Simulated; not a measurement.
A run for the program: U-CCSD(T)/cc-pV(T+d)Z on AlCl, a point of a bond scan (R = 2.376 Å). Files ending in .json are basis or fitting sets from the Basis Set Exchange.

Input:
```yaml
crystal:
  periodic: [false, false, false]
  atoms:
    - {symbol: Al, position_ang: [-0.00000000, -0.00000000, -1.22410432]}
    - {symbol: Cl, position_ang: [0.00000000, 0.00000000, 1.15209819]}
basis:
  gaussian:
    orbitals: cc-pV_T+d_Z.json
correlation: {method: ccsd_t, electrons: outside_noble_gas}
scf: {omitted_lower_state_checks: [cluster_reference]}
magnetization: {spin_polarized: true, initial_magnetization: 0}
```

Program output:

```
WARN dft: RAYON_NUM_THREADS=1 ignored (pool sized by the plan → 1); use --threads N
Functional definition: HF
these checks for a lower state are left out or cut short: cluster_reference
integrals: 0.08 GiB planned
478 factors; integrals over basis functions are off by at most 1.5e-3 eV
mean field: 0.17 GiB planned
mean field evaluation 1: about -19087.8197 eV, gradient 1.1e1 eV
mean field evaluation 2: about -19087.8568 eV, gradient 1.1e1 eV
mean field evaluation 4: about -19088.8518 eV, gradient 9.6e-1 eV
mean field evaluation 8: about -19088.8723 eV, gradient 1.0e-4 eV
mean field evaluation 16: about -19088.8309 eV, gradient 4.5e-1 eV
mean field evaluation 32: about -19088.8302 eV, gradient 4.5e-1 eV
mean field -19088.87233917 eV, -701.5031195619 hartree, gradient 3.5e-6 eV, S^2 0.000000; 4 other end points of the search recorded, 0 dependent functions left out
10 core orbitals not correlated
reference -19088.87233917 eV, -701.5031195619 hartree; 5, 5 occupied and 63, 63 virtual orbitals, 478 factors
second order -6.56033907 eV of doubles, -0.00000000 eV of singles
coupled cluster: 0.21 GiB planned
cycle   1  -7.02939851 eV  change   -4.7e-1 eV  update   7.1e-2
cycle   2  -7.24244254 eV  change   -2.1e-1 eV  update   2.7e-2
cycle   3  -7.28797418 eV  change   -4.6e-2 eV  update   1.3e-2
cycle   4  -7.28216636 eV  change    5.8e-3 eV  update   3.1e-3
cycle   5  -7.28160671 eV  change    5.6e-4 eV  update   9.4e-4
cycle   6  -7.28170878 eV  change   -1.0e-4 eV  update   3.1e-4
cycle   7  -7.28166005 eV  change    4.9e-5 eV  update   1.1e-4
cycle   8  -7.28165840 eV  change    1.6e-6 eV  update   4.4e-5
cycle   9  -7.28165907 eV  change   -6.7e-7 eV  update   1.6e-5
cycle  10  -7.28165259 eV  change    6.5e-6 eV  update   5.5e-6
perturbative correction -0.30693898 eV, -0.0112797993 hartree
Total energy: -19096.46093074 eV, -701.7819951584 hartree
Checks for a lower state left out: cluster_reference
```

The run converged.

Cost: about 1.7 core-seconds (a rough figure).
